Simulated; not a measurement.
A run for the program: R-CCSD(T)/aug-cc-pVDZ on H2O (SMILES O).

Input:
```yaml
crystal:
  periodic: [false, false, false]
  atoms:
    - {symbol: O, position_ang: [0.03740919, 0.01557551, 2.43719625]}
    - {symbol: H, position_ang: [-0.82618854, -0.28526581, 2.75055209]}
    - {symbol: H, position_ang: [0.16460111, 0.91975770, 2.75460975]}
basis:
  gaussian:
    orbitals: aug-cc-pVDZ
magnetization: {spin_polarized: false}
correlation: {method: ccsd_t, electrons: outside_noble_gas}
scf: {lower_state_search: off}
```

Program output:

```
WARN dft: RAYON_NUM_THREADS=1 ignored (pool sized by the plan → 1); use --threads N
Functional definition: HF
these checks for a lower state are left out or cut short: stability, starts, cluster_reference, orbital_swaps, neighbouring_geometries, increment
integrals: 0.01 GiB planned
385 factors; integrals over basis functions are off by at most 7.9e-4 eV
mean field: 0.05 GiB planned
mean field evaluation 1: about -2067.3006 eV, gradient 3.3e1 eV
mean field evaluation 2: about -2067.2999 eV, gradient 3.3e1 eV
mean field evaluation 4: about -2069.1618 eV, gradient 1.5e0 eV
mean field evaluation 8: about -2069.1696 eV, gradient 5.9e-4 eV
mean field -2069.16959276 eV, -76.0405800002 hartree, gradient 2.2e-6 eV, S^2 0.000000; 0 other end points of the search recorded, 0 dependent functions left out
1 core orbitals not correlated
reference -2069.16959276 eV, -76.0405800002 hartree; 4, 4 occupied and 36, 36 virtual orbitals, 385 factors
second order -5.98638891 eV of doubles, -0.00000000 eV of singles
coupled cluster: 0.06 GiB planned
cycle   1  -6.04251022 eV  change   -5.6e-2 eV  update   5.2e-2
cycle   2  -6.16344670 eV  change   -1.2e-1 eV  update   1.4e-2
cycle   3  -6.19988741 eV  change   -3.6e-2 eV  update   7.1e-3
cycle   4  -6.19730444 eV  change    2.6e-3 eV  update   1.2e-3
cycle   5  -6.19702280 eV  change    2.8e-4 eV  update   4.0e-4
cycle   6  -6.19714670 eV  change   -1.2e-4 eV  update   1.1e-4
cycle   7  -6.19710329 eV  change    4.3e-5 eV  update   3.6e-5
cycle   8  -6.19709278 eV  change    1.1e-5 eV  update   1.1e-5
cycle   9  -6.19709304 eV  change   -2.6e-7 eV  update   3.8e-6
perturbative correction -0.14316488 eV, -0.0052612124 hartree
Total energy: -2075.50985068 eV, -76.2735801813 hartree
Checks for a lower state left out: stability, starts, cluster_reference, orbital_swaps, neighbouring_geometries, increment
```

The calculation finished and met its thresholds.

Cost: roughly 0.5 core-seconds.
